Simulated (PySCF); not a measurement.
# [B2H4]− (SMILES B[BH2-]): U-wB97X-V/STO-6G

What is the vertical doublet–quartet gap of [B2H4]− at U-wB97X-V/STO-6G? The job is set up through a Python script.

Program for the calculation: PySCF 2.14.0.

8 further runs of the same task are left out: 8 set aside as unsound or not needed.

### Step 1. The structure to begin with

[B2H4]− has 6 atoms, charge -1, and is taken as a doublet. As SMILES, `B[BH2-]`. Geometry: relaxed at GFN2-xTB.

Bond lengths: B1–B2 1.583 Å, B1–H3 1.228 Å, B1–H4 1.229 Å, B2–H5 1.229 Å, B2–H6 1.228 Å. Angles: B1–B2–H5 124.8°, B1–B2–H6 125.3°, B2–B1–H3 125.2°, B2–B1–H4 125.2°, H5–B2–H6 109.9°, H3–B1–H4 109.6°.

### Step 2. A single-point energy at U-wB97X-V/STO-6G

Contents of run.py:

```python
from pyscf import gto, dft

mol = gto.Mole()
mol.atom = '''
B     -0.171550    -0.771400    -0.025300
B      0.169320     0.773700     0.027330
H     -0.580440    -1.438850     0.921010
H     -0.069910    -1.485390    -1.020680
H      0.575700     1.435470    -0.925390
H      0.076890     1.486470     1.023030
'''
mol.max_memory = 1860
mol.spin = 1
mol.charge = -1
mol.basis = 'sto-6g'
mol.verbose = 3
mol.build()

mf = dft.UKS(mol)
mf.xc = 'wb97x-v'
mf.grids.level = 5
mf.nlcgrids.level = 1
mf.conv_tol = 1e-10
mf.kernel()
if not mf.converged:
    mf = mf.newton().run(mf.mo_coeff, mf.mo_occ)

e_tot = mf.e_tot
print(f'total energy: {e_tot:.8f} hartree')
```

On the command line:

```sh
OMP_NUM_THREADS=1 python run.py
```

Log:

```text
converged SCF energy = -51.8057256330685  <S^2> = 0.75111182  2S+1 = 2.0011115
total energy: -51.80572563 hartree
```

It took 28 s on 1 thread of Intel Xeon Platinum 8259CL at 2.50GHz (Skylake/Cascade Lake), shared host; peak memory 0.19 GiB.

### Step 3. The quartet at the same level

Contents of mol.xyz:

```xyz
6

B     -0.171550    -0.771400    -0.025300
B      0.169320     0.773700     0.027330
H     -0.580440    -1.438850     0.921010
H     -0.069910    -1.485390    -1.020680
H      0.575700     1.435470    -0.925390
H      0.076890     1.486470     1.023030
```

Contents of input.py:

```python
from pyscf import gto, dft

molecule = gto.Mole()
molecule.atom = 'mol.xyz'
molecule.basis = 'sto-6g'
molecule.spin = 3
molecule.charge = -1
molecule.verbose = 3
molecule.max_memory = 1860
molecule.build()

mf = dft.UKS(molecule, xc='wb97x-v')
mf.grids.level = 5
mf.nlcgrids.level = 1
mf.conv_tol = 1e-10
mf.kernel()
if not mf.converged:
    mf = mf.newton().run(mf.mo_coeff, mf.mo_occ)

energy = mf.e_tot
print('Final energy', energy)
```

On the command line:

```sh
OMP_NUM_THREADS=1 python input.py
```

Log:

```text
WARN: HOMO 0.17686580657022 >= LUMO -0.262657268934203

WARN: HOMO 0.284555322442962 >= LUMO 0.281695353653787

converged SCF energy = -51.5299793204227  <S^2> = 3.7542771  2S+1 = 4.002138
Final energy -51.52997932042275
```

Run time: 37 s. Hardware: 1 thread of Intel Xeon Platinum 8259CL at 2.50GHz (Skylake/Cascade Lake), shared host; peak memory 0.19 GiB.

### Step 4. Outcome

Level: U-wB97X-V/STO-6G.

| quantity | value |
| --- | --- |
| doublet: total energy | -51.80573 Eh |
| doublet: HOMO energy (highest over α and β) | 2.34 eV |
| doublet: LUMO energy (lowest over α and β) | 11.14 eV |
| doublet: ⟨S²⟩ | 0.751 |
| quartet: total energy | -51.52998 Eh |
| quartet: HOMO energy (highest over α and β) | 6.54 eV |
| quartet: LUMO energy (lowest over α and β) | 6.88 eV |
| quartet: ⟨S²⟩ | 3.754 |
| vertical energy of the quartet above the doublet | 7.503 eV |

What this shows: At this shape the quartet lies 7.50 eV (724 kJ/mol) above the doublet. For an anion a state so high probably lies above electron detachment. In a minimal basis such a difference can be off by several eV, whatever the method. The HOMO (doublet) lies at positive energy, 2.34 eV; only total energies tell whether the electron is bound. The HOMO (quartet) lies at positive energy, 6.54 eV; only total energies tell whether the electron is bound.
